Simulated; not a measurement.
For 1T (CdI2-type) PdTe2, PBEsol (plane waves, PAW) gives:

```
Item                           Result
---------------------  --------------
lattice parameter a           4.040 Å
c axis length                 5.070 Å
enthalpy of formation  -0.368 eV/atom
```

### Question
What does HSE06 (plane waves, PAW) give for the same quantities?

### Answer

- lattice constant a: 4.062 Å (goes up by 0.5 %)
- lattice parameter c: 5.133 Å (rises)
- formation enthalpy: -0.410 eV/atom (moves by -0.042 eV/atom)

Changes are worked out from the printed values.

Unless a cell is named, each level is at its own relaxed cell (PBEsol 23.89, HSE06 24.45 Å³/atom).

Levels without +SOC leave out spin–orbit coupling, which shifts energies and cells of such heavy elements.

Caveats: the cell comes from a level without a dispersion term, which matters for the spacing of layers, chains or molecules (PBEsol, HSE06). The program's density-functional and Hartree–Fock values are scalar-relativistic unless marked +SOC, with PAW data made under PBE.

The program is an electronic-structure code.
